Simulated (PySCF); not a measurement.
Predicted microwave data (PySCF, PBE0-D3(BJ)/def2-SVP geometry optimisation, gas phase) for one isomer of C5H8N (doublet):

```
Rotational constants : A = 5630, B = 2338, C = 2077 MHz
Dipole components    : |μa| = 3.19 D, |μb| = 0.04 D, |μc| = 1.75 D
Inertial defect      : -62.54 u·Å²
κ                    : -0.85
```

Question: Which candidate fits, each taken in the one conformer that was computed?
A. `[CH3:1][C:2]([CH3:3])[CH2:4][C:5]#[N:6]` (doublet state) with C1–C2–C4–C5 78°
B. `[CH2:1][C@H:2]([CH3:3])[CH2:4][C:5]#[N:6]` (doublet state) with H–C1–C2–C3 30° and -160°, C1–C2–C4–C5 64°
C. `[CH3:1][CH:2]([CH3:3])[CH:4][C:5]#[N:6]` (doublet state) with C1–C2–C4–C5 -162°

Answer: A. It is C[C](C)CC#N, an asymmetric top. The candidates at the same level (rigid rotor, commonest isotopes):

| SMILES | A (MHz) | B (MHz) | C (MHz) | μa (D) | μb (D) | μc (D) | Δ (u·Å²) | point group | rotor |
| --- | --- | --- | --- | --- | --- | --- | --- | --- | --- |
| [CH2][C@H](C)CC#N | 5499 | 2481 | 2301 | 3.09 | 0.20 | 2.21 | -75.98 | – | asymmetric top |
| C[C](C)CC#N | 5630 | 2338 | 2077 | 3.19 | 0.04 | 1.75 | -62.54 | – | asymmetric top |
| CC(C)[CH]C#N | 7636 | 2035 | 1724 | 3.83 | 0.55 | 0.58 | -21.49 | C1 | asymmetric top |

`[CH2][C@H](C)CC#N` has C 11 % too high; `CC(C)[CH]C#N` has A 36 % too high. No structure here is proved a minimum.

Run times: 3 timed runs behind this (PBE0-D3(BJ)/def2-SVP geometry optimisation; inputs of 14 atoms) took 41 to 88 s of wall time each, on one thread (processor not recorded).
